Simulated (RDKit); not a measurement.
Input file for RDKit: UFF on NH3 (SMILES N).

```python
from rdkit import Chem
from rdkit.Chem import AllChem, rdDetermineBonds

blocks = [
'''4

N     0.40566813    0.15567946    3.40338713
H     0.80109611   -0.21467354    4.25995758
H    -0.33995965    0.79175705    3.66243857
H    -0.02323557   -0.61591266    2.90344170
''',
]
mol = None
for b in blocks:
    f = Chem.MolFromXYZBlock(b)
    rdDetermineBonds.DetermineBonds(f, charge=0)
    mol = f if mol is None else Chem.CombineMols(mol, f)
Chem.SanitizeMol(mol)
print(Chem.MolToSmiles(Chem.RemoveHs(mol)))
ff = AllChem.UFFGetMoleculeForceField(mol, vdwThresh=100.0, ignoreInterfragInteractions=False)
e = ff.CalcEnergy()
print(f'UFF energy {e:.6f} kcal/mol')
```

It printed:

```
N
UFF energy 1.496521 kcal/mol
```

The run finished.

Cost: about 0.010 core-seconds (a rough figure).
